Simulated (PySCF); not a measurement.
Species: C4H4O2.
Cartesian coordinates in Å at the PBE0-D3(BJ)/def2-SVP level; atoms count from 1:
```
atom  x, y, z in Å
C1    -0.554   -1.148   -0.156
C2     0.277    0.097    0.009
C3     1.606    0.095   -0.053
O4     2.761    0.122   -0.092
C5    -0.385    1.389    0.225
O6    -1.585    1.504    0.305
H7    -1.501   -0.976    0.376
H8    -0.066   -2.040    0.259
H9    -0.795   -1.337   -1.214
H10    0.292    2.273    0.319
```

Theory: MP2 and CCSD/aug-cc-pVDZ in PySCF, restricted Hartree–Fock reference, 6 core orbitals frozen, non-relativistic, gas phase, PBE0-D3(BJ)/def2-SVP geometry.

E(HF) = -303.53399 Eh.

(1) How large is the problem?

(2) What are the MP2 and CCSD correlation energies?

(3) What is the T1 diagnostic?

(4) How does correlation change the dipole moment?

Answers

(1) 174 basis functions and 44 electrons; 6 orbitals frozen, which leaves o = 16 correlated occupied and v = 152 virtual orbitals. That is o·v = 2432 singles and o·v(o·v + 1)/2 = 2958528 distinct closed-shell doubles amplitudes before symmetry; the costliest CCSD step grows as o²v⁴ = 1.4 × 10^11.

(2) MP2 -0.9238 Eh and CCSD -0.9491 Eh, which gives totals of -304.45782 and -304.48308 Eh. That is 0.807 eV for each correlated electron at CCSD (2492 kJ/mol in all, 0.312 % of the total energy); MP2 gives 97.3 % of the CCSD value.

(3) 0.0177, below the customary warning level of 0.02. It is the norm of the spatial-orbital singles amplitudes over the root of the number of correlated electrons, so the norm is 0.100.

(4) HF gives 2.23 D and CCSD (unrelaxed density) 2.20 D, a change of -0.03 D.

Connected triples and the basis-set limit are missing.

One conformer stands for the species.

Run time: the PySCF run behind this (10 atoms in its input) took 13 min (wall time) on one thread of Arm Neoverse V1, with a peak memory of 3.1 GiB. The host was shared, so the time is rough.
